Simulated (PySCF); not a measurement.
An unknown is described by computed data only.

Formula: C3H3ClF2.

* Triplet: lowest triplet excitation (Tamm–Dancoff): 4.01 eV [TDA PBE0/def2-SVPD]
* Rotational structure: rotational constants A, B, C: 5.530, 1.483, 1.301 GHz [GFN2-xTB]
* NMR, other nuclei: isotropic shieldings of nuclei other than C and H, by class: 306 (1 F), 326 (1 F), 775 (1 Cl) ppm [GIAO PBE0/pcSseg-1]
* 1H NMR: chemical shifts (computed TMS as zero) by class: 6.79 (1 H), 4.25 (2 H) ppm [GIAO PBE0/pcSseg-1]
* Polarisability: 53.6 au [PBE0/def2-SVPD]
* 13C NMR: chemical shifts (computed TMS as zero) by class: 158.2 (1 C), 148.4 (1 C), 47.2 (1 C) ppm [GIAO PBE0/pcSseg-1]
* Dipole: 2.44 D [PBE0/def2-SVPD]
* UV, first state: lowest singlet excitation: 6.14 eV (202 nm, f = 0.140) [TDDFT PBE0/def2-SVPD]

Gas-phase values; electronic properties from PySCF, density fitting. Levels stand in brackets. One conformer (not necessarily the lowest) at the GFN2-xTB geometry, without solvent, vibrations or thermal averaging. NMR values are class means; diastereotopic atoms form classes of their own.

Question: Give a SMILES that accounts for the data.

Answer: Numbering: `[F:1]/[CH:2]=[C:3](\[F:4])[CH2:5][Cl:6]`. Its formula, C3H3ClF2, gives 1 degree of unsaturation: 0 rings and 1 π bond in the structure found. 3 carbons fall into 3 classes; from least to most shielded: vinylic C–F carbon [C3] (158.2 ppm), vinylic C–F carbon [C2] (148.4 ppm), sp3 C–Cl carbon [C5] (47.2 ppm). Hydrogen classes from least to most shielded: 1 H on a vinylic C–F carbon, C2 (6.79 ppm), 2 H on an sp3 C–Cl carbon, C5 (4.25 ppm). The other shieldings belong to: 306 ppm, vinyl fluorine [F4]; 326 ppm, vinyl fluorine [F1]; 775 ppm, alkyl chlorine [Cl6]. S1 is mainly HOMO→LUMO (weight 0.77); the largest Löwdin shares of the orbital it empties are 0.29 on each of 2 atoms of one kind (vinylic C–F carbon), 0.13 on a vinyl fluorine and 0.12 on the alkyl chlorine, of the orbital it fills 0.26 on the alkyl chlorine, 0.22 on a vinylic C–F carbon, 0.19 on a vinylic C–F carbon and 0.16 on the sp3 C–Cl carbon. The optimised geometry has point group C1 and is an asymmetric top. Structure: `F/C=C(\F)CCl`. Computed isomers that give other values at the same levels: `FC1(F)C[C@H]1Cl` (lowest singlet excitation: 6.67 eV (186 nm, f = 0.003)). The assignments are read from this structure; whether some other isomer fits the data as well wasn't checked.

The values belong to the conformer `[F:1]/[CH:2]=[C:3](\[F:4])[CH2:5][Cl:6]`: C2–C3–C5–Cl6 -83°.

Wall-clock times with 9 atoms in the input: TDDFT PBE0/def2-SVPD (2 runs), 13 to 24 s each; PBE0/pcSseg-1 NMR shielding, 19 s. They ran on one thread of Intel Xeon at 2.7 GHz (where recorded). Each time covers all that its run computed. Some hosts were shared, so the times are rough.
